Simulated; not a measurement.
Species: HOCl, charge 0, singlet. HOCl (SMILES OCl).
B3LYP-D3(BJ)/def2-TZVP minimum from the program:
```xyz
3

O      0.0220     1.1044    -0.0012
H     -0.9233     1.3146     0.0160
Cl     0.0439    -0.5970    -0.0004
```

Total energies in hartree. Radicals and triplets start from unrestricted determinants; spin-orbit coupling is neglected. Correlated methods leave the cores frozen. No relativity. For partners of very few electrons the exact lower level stands in for a higher one.

```tsv
species	HF/cc-pV(T+d)Z	CCSD(T)/cc-pV(T+d)Z	HF/cc-pV(Q+d)Z	CCSD(T)/cc-pV(Q+d)Z	CCSDT(Q)/cc-pV(T+d)Z
1: HOCl (SMILES OCl)	-534.92059	-535.39768	-534.93096	-535.44656	-535.39929
2: O (triplet)	-74.81176	-74.97396	-74.81729	-74.99357	-74.97430
3: H (doublet)	-0.49981	-0.49981	-0.49995	-0.49995	-0.49981
4: Cl (doublet)	-459.48556	-459.67356	-459.48916	-459.69449	-459.67440
```

**Question.** Work out the enthalpy of formation at 298 K (by atomisation, with harmonic B3LYP-D3(BJ) thermal terms and the atoms' measured values of the G2/97 table; no spin-orbit terms) in kcal/mol: take Hartree-Fock from cc-pV(Q+d)Z, extrapolate the CCSD(T) correlation energy as X^-3 (X = 3, 4), and add CCSDT(Q) - CCSD(T) in cc-pV(T+d)Z. The further terms named in the bracket sum to +0.23380 hartree. 1 hartree = 627.51 kcal/mol.

**Answer.** 
Species 1: correlation (64·(-0.51560) - 27·(-0.47709))/37 = -0.54370; step -0.00161; E1 = -534.93096 + (-0.54370) + (-0.00161) = -535.47627
Species 2: correlation (64·(-0.17628) - 27·(-0.16220))/37 = -0.18655; step -0.00034; E2 = -74.81729 + (-0.18655) + (-0.00034) = -75.00418
Species 3: correlation (64·(0.00000) - 27·(0.00000))/37 = 0.00000; step +0.00000; E3 = -0.49995 + (0.00000) + (+0.00000) = -0.49995
Species 4: correlation (64·(-0.20533) - 27·(-0.18800))/37 = -0.21798; step -0.00084; E4 = -459.48916 + (-0.21798) + (-0.00084) = -459.70798
+1·E1 -1·E2 -1·E3 -1·E4 +0.23380 = -0.03036 hartree = -19.0 kcal/mol. Measured: -18.4 kcal/mol, -76.8 kJ/mol (Active Thermochemical Tables 1.112 (ions: stationary electron), as tabulated in the package chemicals); atomic spin-orbit terms, which the calculations lack, would raise the computed values. The composite differs from it by -0.7 kcal/mol; core, relativistic and spin-orbit terms are not in it.
